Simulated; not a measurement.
**One shape, several levels: [S3]−**

Wanted: a comparison of 6 runs (U-r2SCAN0/STO-3G, UB3LYP/STO-3G, UPBE0/STO-3G, UMP2/STO-3G, UCCSDT(Q)/STO-3G, UCCSDT/STO-3G) of [S3]−. 

Program for the calculation: unnamed code.

25 further runs of the same task are left out: 24 that didn't finish, 1 set aside as unsound or not needed.

## 1. Starting point

The species is [S3]− (3 atoms), meant as a doublet with charge -1. The S3–S2 distance was set to 2.479 Å, away from the relaxed value.

Bond lengths: S1–S2 1.985 Å, S2–S3 2.479 Å. Angles: S1–S2–S3 115.4°.

## 2. The energy at U-r2SCAN0/STO-3G (run 1)

File run.yaml:

```yaml
crystal:
  periodic: [false, false, false]
  atoms:
    - {symbol: S, position_ang: [-1.198018, 0.661714, 1.590046]}
    - {symbol: S, position_ang: [0.316352, 0.951194, 0.340076]}
    - {symbol: S, position_ang: [0.720140, -0.880310, -1.281490]}
basis:
  gaussian: {orbitals: STO-3G}
total_charge: -1
magnetization: {spin_polarized: true, initial_magnetization: 1}
hamiltonian: {xc: {name: r2SCAN0}}
accuracy: high
```

Run with:

```sh
$ dft run run.yaml --threads 1 --pin off --max-ram 2610MiB --events-out events.jsonl --progress --plain --runs-dir runs
```

Standard output:

```text
Warning: RAYON_NUM_THREADS=1 ignored (pool sized by the plan → 1); use --threads N
Functional definition: r2SCAN0
  name "r2SCAN0"
  parameter a = 0.25
  parameter k0 = 0.174
  parameter k1 = 0.065
  parameter a1 = 4.9479
  exchange = (1 - a)*r2scan_x(k0 = k0, k1 = k1, a1 = a1) + a*exact_x
  correlation = r2scan_c
471 factors; integrals over basis functions are off by at most 7.2e-9 eV
mean field evaluation 1: about -32133.9332 eV, gradient 2.2e1 eV
mean field evaluation 2: about -32059.4271 eV, gradient 5.9e1 eV
mean field evaluation 4: about -32139.1489 eV, gradient 7.2e0 eV
mean field evaluation 8: about -32139.7540 eV, gradient 2.3e-1 eV
mean field evaluation 16: about -32139.7467 eV, gradient 1.7e-3 eV
mean field evaluation 32: about -32139.7467 eV, gradient 9.6e-8 eV
mean field -32139.74669398 eV, -1181.1139059008 hartree, gradient 1.1e-8 eV, S^2 0.751281; 5 other end points of the search recorded, 0 dependent functions left out
reference -32139.74669434 eV, -1181.1139059144 hartree; 25, 24 occupied and 2, 3 virtual orbitals, 471 factors
Total energy: -32139.74669434 eV, -1181.1139059144 hartree
```

Wall time 12 s (1 thread of Arm Neoverse V1, shared host); peak memory 0.25 GiB.

## 3. A single-point energy at UB3LYP/STO-3G (run 2)

File job.yaml:

```yaml
crystal:
  periodic: [false, false, false]
  atoms:
    - {symbol: S, position_ang: [-1.198018, 0.661714, 1.590046]}
    - {symbol: S, position_ang: [0.316352, 0.951194, 0.340076]}
    - {symbol: S, position_ang: [0.720140, -0.880310, -1.281490]}
basis:
  gaussian: {orbitals: STO-3G}
total_charge: -1
magnetization: {spin_polarized: true, initial_magnetization: 1}
hamiltonian: {xc: {name: B3LYP}}
accuracy: high
```

Run with:

```sh
$ dft run job.yaml --threads 1 --pin off --max-ram 2610MiB --events-out events.jsonl --progress --plain --runs-dir runs
```

Standard output:

```text
Warning: RAYON_NUM_THREADS=1 ignored (pool sized by the plan → 1); use --threads N
Functional definition: B3LYP
  name "B3LYP"
  parameter a0 = 0.2
  parameter ax = 0.72
  parameter ac = 0.81
  exchange = (1 - a0 - ax)*slater_x + ax*b88_x + a0*exact_x
  correlation = (1 - ac)*vwn_rpa_c + ac*lyp_c
471 factors; integrals over basis functions are off by at most 7.2e-9 eV
mean field evaluation 1: about -32134.2697 eV, gradient 2.3e1 eV
mean field evaluation 2: about -32050.8836 eV, gradient 4.9e1 eV
mean field evaluation 4: about -32136.5070 eV, gradient 1.7e1 eV
mean field evaluation 8: about -32140.3830 eV, gradient 2.4e0 eV
mean field evaluation 16: about -32140.4603 eV, gradient 4.3e-2 eV
mean field evaluation 32: about -32139.7569 eV, gradient 5.8e0 eV
mean field -32140.46028898 eV, -1181.1401300334 hartree, gradient 2.4e-8 eV, S^2 0.750194; 5 other end points of the search recorded, 0 dependent functions left out
reference -32140.46031622 eV, -1181.1401310345 hartree; 25, 24 occupied and 2, 3 virtual orbitals, 471 factors
Total energy: -32140.46031622 eV, -1181.1401310345 hartree
```

Run time: 2.8 s. Hardware: 1 thread of Arm Neoverse V1, shared host; peak memory 0.14 GiB.

Runs 3 to 5 aren't shown in full; the table further down has their settings and results.

## 4. The energy at UCCSDT/STO-3G (run 6)

File molecule.yaml:

```yaml
crystal:
  periodic: [false, false, false]
  atoms:
    - {symbol: S, position_ang: [-1.198018, 0.661714, 1.590046]}
    - {symbol: S, position_ang: [0.316352, 0.951194, 0.340076]}
    - {symbol: S, position_ang: [0.720140, -0.880310, -1.281490]}
basis:
  gaussian:
    orbitals: STO-3G
total_charge: -1
accuracy: high
magnetization:
  spin_polarized: true
  initial_magnetization: 1
scf:
  omitted_lower_state_checks: [cluster_reference, increment]
correlation:
  method: ccsdt
  frozen_orbitals: {S: 5}
```

Run with:

```sh
$ dft run molecule.yaml --threads 1 --pin off --max-ram 2610MiB --events-out events.jsonl --progress --plain --runs-dir runs
```

Standard output:

```text
Warning: RAYON_NUM_THREADS=1 ignored (pool sized by the plan → 1); use --threads N
[... 23 lines left out ...]
15 core orbitals not correlated: weight in the atoms' cores, before any rotation towards them, 1.000 or more for the frozen orbitals, at most 0.000 for the correlated occupied ones
[... 62 lines left out ...]
Total energy: -32092.59611386 eV, -1179.3811540414 hartree
Checks for a lower state left out: cluster_reference, increment
```

It took 8.1 s on 1 thread of Arm Neoverse V1, shared host; peak memory 0.088 GiB.

## 5. Overview of the runs

| run | level | frozen core orbitals | energy (Eh) | ⟨S²⟩ | wall time |
| --- | --- | --- | --- | --- | --- |
| 1 | U-r2SCAN0/STO-3G | – | -1181.113906 | 0.751 | 12 s |
| 2 | UB3LYP/STO-3G | – | -1181.140131 | 0.750 | 2.8 s |
| 3 | UPBE0/STO-3G | – | -1180.753842 | 0.750 | 3.3 s |
| 4 | UMP2/STO-3G | 15 | -1179.340240 | 1.258 | 7.5 s |
| 5 | UCCSDT(Q)/STO-3G | 15 | -1179.383505 | 1.258 | 8.4 s |
| 6 | UCCSDT/STO-3G | 15 | -1179.381154 | 1.258 | 8.1 s |

## 6. Results

| quantity | value |
| --- | --- |
| run 6: total energy | -1179.38115 Eh |
| run 6: correlation energy (15 core orbitals frozen) | -81.7 mEh |
| run 6: ⟨S²⟩ of the reference determinant | 1.258 |
| run 6: T1 diagnostic | 0.133 |

**Reading.** Totals of different functionals can't be ranked against each other. In runs 1, 2, 3, 4, 5, 6 the basis is minimal, so the values are rough. Spin contamination of the reference: run 4 ⟨S²⟩ = 1.26, run 5 ⟨S²⟩ = 1.26, run 6 ⟨S²⟩ = 1.26. All runs together took 42 s, the longest 12 s.
